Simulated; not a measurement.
This geometry of C2H4OS (8 atoms, charge 0, multiplicity 1) is a first-order saddle point.

Level of theory: RKS PBE-D4/def2-SVP.

```xyz
8
Properties=species:S:1:pos:R:3
S -1.660 0.648 -0.565
C 0.118 0.441 -0.402
C 0.825 -0.835 -0.148
O 0.579 0.517 1.004
H -1.991 -0.502 0.089
H 0.595 1.204 -1.050
H 1.539 0.073 0.821
H 0.089 -1.603 0.195
```

Q: Which two structures does it join? (They come from a converged band through this point; their orientation in space is the band's.)

A: Bonds broken: C3–H7. Bonds formed: O4–H7.

Initial state:

```xyz
8
Properties=species:S:1:pos:R:3
S -1.694 0.515 -0.843
C 0.024 0.602 -0.284
C 0.784 -0.523 0.287
O 0.321 0.571 1.099
H -2.046 -0.515 -0.023
H 0.550 1.375 -0.878
H 1.881 -0.590 0.146
H 0.271 -1.492 0.441
```

Final state:

```xyz
8
Properties=species:S:1:pos:R:3
S -1.636 0.742 -0.482
C 0.112 0.314 -0.448
C 0.757 -0.987 -0.209
O 0.696 0.293 0.966
H -2.068 -0.441 0.042
H 0.632 1.072 -1.072
H 1.626 0.599 0.906
H -0.027 -1.649 0.241
```

Q: How far does it lie above each of them?

A: 302.5 kJ/mol above the first and 16.8 kJ/mol above the second. This is the barrier of this one path; another mechanism may lie lower. The orbitals stay closed-shell, which can raise the energy where a bond breaks towards radicals; this wasn't checked here.

The run took 3.3 min on 1 thread of Arm Neoverse V2 (shared host), peak memory 0.25 GiB.
